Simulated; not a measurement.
Input for the program:
Input:
```yaml
crystal:
  periodic: [false, false, false]
  atoms:
    - {symbol: N, position_ang: [0.00000000, 0.00000000, 0.00000000]}
basis:
  gaussian:
    orbitals: def2-SV_P_.json
hamiltonian:
  xc: hf
magnetization: {spin_polarized: true, initial_magnetization: 1}
```
The basis file holds def2-SV(P) in the JSON format of the Basis Set Exchange.

Task: What does this run give for the number of basis functions, <S^2>?

Result: 
The number of basis functions is 14. The <S^2> is 1.759. A pure doublet would have 0.75: the run ends on a broken-symmetry determinant with three singly occupied p orbitals, one of them with opposite spin, which mixes doublet and quartet. The atom's ground state is the quartet, which this input doesn't set.
